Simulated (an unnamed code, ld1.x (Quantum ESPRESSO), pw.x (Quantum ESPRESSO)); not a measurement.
# astatine (At): does the TM potential hold in the solid?

ld1.x (Quantum ESPRESSO) 7.5 input, shortened:

```
&input
   title='At', zed=85., rel=1, dft='PBE', iswitch=3,
   config='[Xe] 4f14 5d10 6s2 6p5'
 /
 &inputp
   pseudotype=2, tm=.true., lloc=0,
   nlcc=.true., new_core_ps=.true., rcore=1.40
 /
2
6P  2  1   5.00   0.00  2.78  2.78  0.0
6S  1  0   2.00   0.00  1.96  1.96  0.0
 &test
   configts(1)='6s2 6p5'
 /
```

Atomic tests: cutoffs needed: 30 Ry and 55 Ry (the cutoffs (Ry, on a coarse ladder) from which the occupation-weighted sum of valence levels, in a spherical-Bessel basis at the reference potential, stays within 10 and 1 mRy of its value at 400 Ry); ghost test: no extra level below or beside the all-electron valence levels (p, s, d, f tested) (spherical-Bessel basis up to 400 Ry, 20 bohr box); largest excitation error: -380 meV (all-electron minus pseudo) for 6s2 6p1, out of 7 test configurations.

Crystal test: bcc At in pw.x 7.5, no spin, 11³ k-points, Fermi–Dirac smearing 0.01 Ry, cutoffs 70/280 Ry. The reference is all-electron LAPW (unnamed code) with the same functional, mesh and smearing; V0 and B0 come from Birch–Murnaghan fits to the pressures at five volumes. Errors are pseudo minus all-electron; Δ is the rms difference of the E(V) curves that follow from these fits, minima aligned, over ±6 % about the mean V0. Mesh and smearing are coarse, so the numbers serve the comparison and aren't converged zero-temperature values; the lattice is a test structure that the element need not adopt.

All-electron: a0 = 4.326 Å (V0 = 40.47 Å³/atom), B0 = 21.7 GPa.

Problem. How far does the potential miss the all-electron equation of state?

Solution. mean pressure error (GPa): -5.89. The pressure does not cross zero within the volumes sampled, so no fit is given. This is a poor potential for the solid. The pseudo pressure rises with volume over the whole range, a mechanical instability.

```csv
V (Å³/atom),P all-electron (GPa),P pseudo (GPa)
38.580,1.19,-6.04
39.596,0.51,-5.97
40.611,-0.07,-5.88
41.626,-0.56,-5.79
42.642,-0.97,-5.68
```

Problem. At the middle volume, how do free energy and pressure move when the wave cutoff is lowered (ecutrho kept at four times it)?

Solution.

```
cutoff (Ry)  shift of F (meV/atom)  shift of P (GPa)
         32                  +48.3             -0.94
         42                  +19.7             -0.01
         56                   +6.4             -0.15
```

Input at the middle volume:

```
&control
  calculation='scf', prefix='x', pseudo_dir='./', outdir='./tmp', tstress=.true., disk_io='none'
/
&system
  ibrav=0, nat=1, ntyp=1, ecutwfc=70, ecutrho=280, nbnd=11,
  occupations='smearing', smearing='fd', degauss=0.01
/
&electrons
  conv_thr=1e-09, mixing_beta=0.4, electron_maxstep=70
/
ATOMIC_SPECIES
At 1.0 At.UPF
CELL_PARAMETERS angstrom
  -2.16534897 2.16534897 2.16534897
  2.16534897 -2.16534897 2.16534897
  2.16534897 2.16534897 -2.16534897
ATOMIC_POSITIONS crystal
At 0.0000 0.0000 0.0000
K_POINTS automatic
11 11 11 0 0 0
```

```bash
pw.x < At.scf.in > At.scf.out
```

Lines of the output:

```
Message from routine setup:
     using ibrav=0 with symmetry is DISCOURAGED, use correct ibrav instead
     lattice parameter (alat)  =       7.0874  a.u.
     unit-cell volume          =     274.0566 (a.u.)^3
     number of electrons       =         7.00
     number of Kohn-Sham states=           11
     kinetic-energy cutoff     =      70.0000  Ry
     charge density cutoff     =     280.0000  Ry
     scf convergence threshold =      1.0E-09
     Exchange-correlation= PBE
     number of k points=    56  Fermi-Dirac smearing, width (Ry)=  0.0100
     iteration #  1     ecut=    70.00 Ry     beta= 0.40
     total energy              =     -74.02068564 Ry
     estimated scf accuracy    <       0.00243461 Ry
     iteration #  2     ecut=    70.00 Ry     beta= 0.40
     total energy              =     -74.02073671 Ry
     estimated scf accuracy    <       0.00054931 Ry
     iteration #  3     ecut=    70.00 Ry     beta= 0.40
     total energy              =     -74.02081330 Ry
     estimated scf accuracy    <       0.00001672 Ry
     iteration #  4     ecut=    70.00 Ry     beta= 0.40
     total energy              =     -74.02081508 Ry
     estimated scf accuracy    <       0.00000021 Ry
     iteration #  5     ecut=    70.00 Ry     beta= 0.40
     total energy              =     -74.02081514 Ry
     estimated scf accuracy    <          2.3E-09 Ry
     iteration #  6     ecut=    70.00 Ry     beta= 0.40
     the Fermi energy is     4.7194 ev
!    total energy              =     -74.02081514 Ry
     estimated scf accuracy    <          9.6E-10 Ry
     smearing contrib. (-TS)   =      -0.00733657 Ry
     The total energy is F=E-TS. E is the sum of the following terms:
     one-electron contribution =       3.52150924 Ry
     hartree contribution      =       1.38585486 Ry
     xc contribution           =     -57.13124381 Ry
     ewald contribution        =     -21.78959887 Ry
     convergence has been achieved in   6 iterations
          total   stress  (Ry/bohr**3)                   (kbar)     P=      -58.82
     Message from routine punch:
     Nothing written, as per user request (disk_io='none')
```

The run at the middle volume (56 k-points, 6 iterations) took about 12 s on one core of a shared host (Intel(R) Xeon(R) 6975P-C, 192 threads, 756 GiB, load 158).
